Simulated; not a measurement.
# H8Si3: relaxing the atoms and harmonic vibrations, part 2 of 2

Aim: for H8Si3, 2 runs in a chain (relaxing the atoms and harmonic vibrations).

DFT r2SCAN, Gaussian basis def2-TZVPP.

**3. Harmonic vibrations**

It takes the final geometry of step 2.

Contents of input.yaml:

```yaml
crystal:
  periodic: [false, false, false]
  atoms:
    - { symbol: Si, position_ang: [-1.91390927, 0.35155425, 0.22161436] }
    - { symbol: Si, position_ang: [-0.02802496, -0.75536302, -0.61023057] }
    - { symbol: Si, position_ang: [1.93452691, 0.20415694, 0.22732708] }
    - { symbol: H, position_ang: [-1.93500592, 0.27094354, 1.70552904] }
    - { symbol: H, position_ang: [-1.87425201, 1.78451471, -0.17081074] }
    - { symbol: H, position_ang: [-3.16755388, -0.24950578, -0.30382931] }
    - { symbol: H, position_ang: [-0.02296268, -0.68085368, -2.0977176] }
    - { symbol: H, position_ang: [-0.08364569, -2.19260071, -0.22364397] }
    - { symbol: H, position_ang: [3.14007686, -0.49109006, -0.29446761] }
    - { symbol: H, position_ang: [2.00575342, 1.63590882, -0.16504913] }
    - { symbol: H, position_ang: [1.94499721, 0.12233499, 1.71128846] }
basis:
  gaussian: { orbitals: def2-TZVPP }
hamiltonian:
  xc: r2scan
phonons: {}
```

The run is started by

```
$ dft run input.yaml --threads 8 --pin off --max-ram 16384MiB --backend cpu --events-out ev --progress --plain --runs-dir out
```

What it wrote:

```text
Warning: RAYON_NUM_THREADS=8 ignored (pool sized by the plan → 8); use --threads N
Engine: dft, aarch64-unknown-linux-gnu
Functional definition: r2SCAN
  parameter k0 = 0.174
  parameter k1 = 0.065
  parameter a1 = 4.9479
  exchange = r2scan_x(k0 = k0, k1 = k1, a1 = a1)
  correlation = r2scan_c
1336 factors; their error is unknown
mean field evaluation 1: about -23760.2407 eV, gradient 1.7e1 eV
mean field evaluation 2: about -23761.1366 eV, gradient 8.8e0 eV
mean field evaluation 4: about -23761.3593 eV, gradient 6.8e-1 eV
mean field evaluation 8: about -23761.3060 eV, gradient 2.0e-1 eV
mean field evaluation 16: about -23761.3060 eV, gradient 2.5e-5 eV
mean field -23761.30599934 eV, -873.2118894842 hartree, gradient 2.5e-5 eV, S^2 0.000000; 0 other end points of the search recorded, 0 dependent functions left out
the calculation of the forces begins
reference -23761.30601560 eV, -873.2118900817 hartree; 25, 25 occupied and 213, 213 virtual orbitals, 1336 factors
these checks for a lower state are left out or cut short: stability, starts, cluster_reference, orbital_swaps, neighbouring_geometries, increment
1336 factors; their error is unknown
mean field -23761.30592127 eV, -873.2118866150 hartree, gradient 1.3e-6 eV, S^2 0.000000; 0 other end points of the search recorded, 0 dependent functions left out
the calculation of the forces begins
reference -23761.30593753 eV, -873.2118872125 hartree; 25, 25 occupied and 213, 213 virtual orbitals, 1336 factors
these checks for a lower state are left out or cut short: stability, starts, cluster_reference, orbital_swaps, neighbouring_geometries, increment
1336 factors; their error is unknown
mean field -23761.30592125 eV, -873.2118866143 hartree, gradient 1.4e-6 eV, S^2 0.000000; 0 other end points of the search recorded, 0 dependent functions left out
the calculation of the forces begins
reference -23761.30593751 eV, -873.2118872118 hartree; 25, 25 occupied and 213, 213 virtual orbitals, 1336 factors
these checks for a lower state are left out or cut short: stability, starts, cluster_reference, orbital_swaps, neighbouring_geometries, increment
1336 factors; their error is unknown
mean field evaluation 32: about -23761.3605 eV, gradient 2.5e-1 eV
mean field -23761.30591878 eV, -873.2118865235 hartree, gradient 1.1e-6 eV, S^2 0.000000; 0 other end points of the search recorded, 0 dependent functions left out
the calculation of the forces begins
reference -23761.30593504 eV, -873.2118871210 hartree; 25, 25 occupied and 213, 213 virtual orbitals, 1336 factors
these checks for a lower state are left out or cut short: stability, starts, cluster_reference, orbital_swaps, neighbouring_geometries, increment
1336 factors; their error is unknown
mean field -23761.30592006 eV, -873.2118865705 hartree, gradient 1.2e-6 eV, S^2 0.000000; 0 other end points of the search recorded, 0 dependent functions left out
the calculation of the forces begins
reference -23761.30593632 eV, -873.2118871680 hartree; 25, 25 occupied and 213, 213 virtual orbitals, 1336 factors
these checks for a lower state are left out or cut short: stability, starts, cluster_reference, orbital_swaps, neighbouring_geometries, increment
1336 factors; their error is unknown
mean field -23761.30593075 eV, -873.2118869635 hartree, gradient 1.4e-6 eV, S^2 0.000000; 0 other end points of the search recorded, 0 dependent functions left out
the calculation of the forces begins
reference -23761.30594701 eV, -873.2118875610 hartree; 25, 25 occupied and 213, 213 virtual orbitals, 1336 factors
these checks for a lower state are left out or cut short: stability, starts, cluster_reference, orbital_swaps, neighbouring_geometries, increment
1336 factors; their error is unknown
mean field -23761.30592910 eV, -873.2118869027 hartree, gradient 1.3e-6 eV, S^2 0.000000; 0 other end points of the search recorded, 0 dependent functions left out
the calculation of the forces begins
reference -23761.30594535 eV, -873.2118875001 hartree; 25, 25 occupied and 213, 213 virtual orbitals, 1336 factors
these checks for a lower state are left out or cut short: stability, starts, cluster_reference, orbital_swaps, neighbouring_geometries, increment
1336 factors; their error is unknown
mean field -23761.30599407 eV, -873.2118892905 hartree, gradient 1.9e-6 eV, S^2 0.000000; 0 other end points of the search recorded, 0 dependent functions left out
the calculation of the forces begins
reference -23761.30601033 eV, -873.2118898879 hartree; 25, 25 occupied and 213, 213 virtual orbitals, 1336 factors
these checks for a lower state are left out or cut short: stability, starts, cluster_reference, orbital_swaps, neighbouring_geometries, increment
1336 factors; their error is unknown
mean field evaluation 64: about -23761.3060 eV, gradient 9.2e-6 eV
mean field -23761.30599350 eV, -873.2118892693 hartree, gradient 1.7e-6 eV, S^2 0.000000; 0 other end points of the search recorded, 0 dependent functions left out
the calculation of the forces begins
reference -23761.30600976 eV, -873.2118898669 hartree; 25, 25 occupied and 213, 213 virtual orbitals, 1336 factors
these checks for a lower state are left out or cut short: stability, starts, cluster_reference, orbital_swaps, neighbouring_geometries, increment
1336 factors; their error is unknown
mean field -23761.30599307 eV, -873.2118892536 hartree, gradient 1.9e-6 eV, S^2 0.000000; 0 other end points of the search recorded, 0 dependent functions left out
the calculation of the forces begins
reference -23761.30600933 eV, -873.2118898511 hartree; 25, 25 occupied and 213, 213 virtual orbitals, 1336 factors
these checks for a lower state are left out or cut short: stability, starts, cluster_reference, orbital_swaps, neighbouring_geometries, increment
1336 factors; their error is unknown
mean field -23761.30599398 eV, -873.2118892869 hartree, gradient 1.9e-6 eV, S^2 0.000000; 0 other end points of the search recorded, 0 dependent functions left out
the calculation of the forces begins
reference -23761.30601023 eV, -873.2118898844 hartree; 25, 25 occupied and 213, 213 virtual orbitals, 1336 factors
these checks for a lower state are left out or cut short: stability, starts, cluster_reference, orbital_swaps, neighbouring_geometries, increment
1336 factors; their error is unknown
mean field -23761.30594410 eV, -873.2118874541 hartree, gradient 9.2e-7 eV, S^2 0.000000; 0 other end points of the search recorded, 0 dependent functions left out
the calculation of the forces begins
reference -23761.30596036 eV, -873.2118880516 hartree; 25, 25 occupied and 213, 213 virtual orbitals, 1336 factors
these checks for a lower state are left out or cut short: stability, starts, cluster_reference, orbital_swaps, neighbouring_geometries, increment
1336 factors; their error is unknown
mean field -23761.30594515 eV, -873.2118874925 hartree, gradient 2.7e-6 eV, S^2 0.000000; 0 other end points of the search recorded, 0 dependent functions left out
the calculation of the forces begins
reference -23761.30596141 eV, -873.2118880900 hartree; 25, 25 occupied and 213, 213 virtual orbitals, 1336 factors
these checks for a lower state are left out or cut short: stability, starts, cluster_reference, orbital_swaps, neighbouring_geometries, increment
1336 factors; their error is unknown
mean field evaluation 96: about -23761.3060 eV, gradient 1.7e-6 eV
mean field -23761.30598016 eV, -873.2118887793 hartree, gradient 1.7e-6 eV, S^2 0.000000; 0 other end points of the search recorded, 0 dependent functions left out
the calculation of the forces begins
reference -23761.30599642 eV, -873.2118893768 hartree; 25, 25 occupied and 213, 213 virtual orbitals, 1336 factors
these checks for a lower state are left out or cut short: stability, starts, cluster_reference, orbital_swaps, neighbouring_geometries, increment
1336 factors; their error is unknown
mean field -23761.30597906 eV, -873.2118887388 hartree, gradient 1.8e-6 eV, S^2 0.000000; 0 other end points of the search recorded, 0 dependent functions left out
the calculation of the forces begins
reference -23761.30599532 eV, -873.2118893363 hartree; 25, 25 occupied and 213, 213 virtual orbitals, 1336 factors
these checks for a lower state are left out or cut short: stability, starts, cluster_reference, orbital_swaps, neighbouring_geometries, increment
1336 factors; their error is unknown
mean field -23761.30597718 eV, -873.2118886696 hartree, gradient 2.2e-6 eV, S^2 0.000000; 0 other end points of the search recorded, 0 dependent functions left out
the calculation of the forces begins
reference -23761.30599343 eV, -873.2118892670 hartree; 25, 25 occupied and 213, 213 virtual orbitals, 1336 factors
these checks for a lower state are left out or cut short: stability, starts, cluster_reference, orbital_swaps, neighbouring_geometries, increment
1336 factors; their error is unknown
mean field -23761.30597542 eV, -873.2118886050 hartree, gradient 2.4e-6 eV, S^2 0.000000; 0 other end points of the search recorded, 0 dependent functions left out
the calculation of the forces begins
reference -23761.30599168 eV, -873.2118892025 hartree; 25, 25 occupied and 213, 213 virtual orbitals, 1336 factors
these checks for a lower state are left out or cut short: stability, starts, cluster_reference, orbital_swaps, neighbouring_geometries, increment
1336 factors; their error is unknown
mean field -23761.30599415 eV, -873.2118892933 hartree, gradient 1.7e-6 eV, S^2 0.000000; 0 other end points of the search recorded, 0 dependent functions left out
the calculation of the forces begins
reference -23761.30601041 eV, -873.2118898908 hartree; 25, 25 occupied and 213, 213 virtual orbitals, 1336 factors
these checks for a lower state are left out or cut short: stability, starts, cluster_reference, orbital_swaps, neighbouring_geometries, increment
1336 factors; their error is unknown
mean field evaluation 128: about -23761.3060 eV, gradient 5.5e-5 eV
mean field -23761.30599337 eV, -873.2118892645 hartree, gradient 1.7e-6 eV, S^2 0.000000; 0 other end points of the search recorded, 0 dependent functions left out
the calculation of the forces begins
reference -23761.30600962 eV, -873.2118898620 hartree; 25, 25 occupied and 213, 213 virtual orbitals, 1336 factors
these checks for a lower state are left out or cut short: stability, starts, cluster_reference, orbital_swaps, neighbouring_geometries, increment
1336 factors; their error is unknown
mean field -23761.30597008 eV, -873.2118884090 hartree, gradient 2.7e-6 eV, S^2 0.000000; 0 other end points of the search recorded, 0 dependent functions left out
the calculation of the forces begins
reference -23761.30598634 eV, -873.2118890065 hartree; 25, 25 occupied and 213, 213 virtual orbitals, 1336 factors
these checks for a lower state are left out or cut short: stability, starts, cluster_reference, orbital_swaps, neighbouring_geometries, increment
1336 factors; their error is unknown
mean field -23761.30597005 eV, -873.2118884079 hartree, gradient 2.3e-6 eV, S^2 0.000000; 0 other end points of the search recorded, 0 dependent functions left out
the calculation of the forces begins
reference -23761.30598631 eV, -873.2118890053 hartree; 25, 25 occupied and 213, 213 virtual orbitals, 1336 factors
Total energy: -23761.30601560 eV, -873.2118900817 hartree
Atom 0 at    -1.913909     0.351554     0.221614 Å, force    -0.000361     0.000014    -0.000000 eV/Å
Atom 1 at    -0.028025    -0.755363    -0.610231 Å, force     0.000016     0.000421     0.000340 eV/Å
Atom 2 at     1.934527     0.204157     0.227327 Å, force     0.000361    -0.000014     0.000001 eV/Å
Atom 3 at    -1.935006     0.270944     1.705529 Å, force     0.000114    -0.000182    -0.000289 eV/Å
Atom 4 at    -1.874252     1.784515    -0.170811 Å, force     0.000108    -0.000325    -0.000113 eV/Å
Atom 5 at    -3.167554    -0.249506    -0.303829 Å, force     0.000512     0.000164     0.000149 eV/Å
Atom 6 at    -0.022963    -0.680854    -2.097718 Å, force     0.000006     0.000158     0.000016 eV/Å
Atom 7 at    -0.083646    -2.192601    -0.223644 Å, force     0.000002     0.000049     0.000151 eV/Å
Atom 8 at     3.140077    -0.491090    -0.294468 Å, force    -0.000498     0.000203     0.000148 eV/Å
Atom 9 at     2.005753     1.635909    -0.165049 Å, force    -0.000132    -0.000316    -0.000113 eV/Å
Atom 10 at     1.944997     0.122335     1.711288 Å, force    -0.000127    -0.000173    -0.000290 eV/Å
Dipole moment:    -0.000474    -0.012764    -0.010312 e Å
Vibrations: 86.89 91.87 105.37 306.48 385.57 407.78 423.28 458.69 560.90 588.68 704.88 705.54 863.44 878.58 918.77 940.01 940.80 944.82 948.04 2186.66 2195.78 2202.29 2206.35 2215.15 2215.53 2216.98 2220.50 cm⁻¹, zero-point energy 1.792788 eV
```

Run time: 26 s. Hardware: 8 threads of Arm Neoverse V1, shared host; peak memory 0.36 GiB.

Harmonic frequencies from the force constants, with rigid motions projected out (i: imaginary):

| mode | cm⁻¹ |
| --- | --- |
| 1 | 87 |
| 2 | 92 |
| 3 | 105 |
| 4 | 307 |
| 5 | 386 |
| 6 | 408 |
| 7 | 423 |
| 8 | 459 |
| 9 | 561 |
| 10 | 589 |
| 11 | 705 |
| 12 | 706 |
| 13 | 864 |
| 14 | 879 |
| 15 | 919 |
| 16 | 940 |
| 17 | 941 |
| 18 | 945 |
| 19 | 948 |
| 20 | 2187 |
| 21 | 2196 |
| 22 | 2203 |
| 23 | 2207 |
| 24 | 2216 |
| 25 | 2216 |
| 26 | 2217 |
| 27 | 2221 |

**4. The runs side by side**

What follows sums up all 2 parts.

```
step  energy above the lowest (eV)  charge  2S+1 typed  ⟨S²⟩  dipole (D)  time
   2                         0.000       0           1  0.00        0.08  19 s
   3                         0.000       0           1  0.00        0.08  26 s
```

| quantity | value |
| --- | --- |
| harmonic frequencies (step 3) | 87 to 2221 cm⁻¹ |
| zero-point energy (step 3) | 1.793 eV |

**Reading.** In step 3 all modes are real: a minimum.
